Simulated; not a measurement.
Basis-set extrapolation for C₃H₄O, SMILES `OC1C=C1` (PBE0-D4/def2-TZVP geometry, frozen core). Multiplicity 1, RHF reference.

|  | def2-TZVPP | def2-QZVPP |
| --- | --- | --- |
| HF | -190.764973 | -190.773752 |
| MP2 correlation | -0.716922 | -0.767422 |
| CCSD(T) correlation | -0.768639 | not run |

Energies in hartree. Use E(X) = E(∞) + A·exp(−7.88·√X) for Hartree–Fock and E(X) = E(∞) + B·X^(−2.97) for correlation, with X = 3 and 4, and add CCSD(T) minus MP2 of the smaller set to the MP2 limit.

Task: What is the CCSD(T) energy at the basis-set limit?

Result: HF limit: -190.773752 + (-0.008779) × 0.13774 = -190.77496. MP2 limit: -0.767422 + (-0.050500) × 0.74074 = -0.80483. Higher-order term: -0.768639 − (-0.716922) = -0.05172. Total: -191.63151 hartree, 2.66 eV below CCSD(T)/def2-TZVPP.

Wall-clock times of runs on this molecule (8 atoms): PBE0-D4/def2-TZVPP single point, 2.2 s; PBE0-D4/def2-TZVP vibrational analysis, 1.7 min. They ran on 2 threads of Intel Xeon Platinum 8375C. The hosts were shared, so the times are rough. The program was a development build.
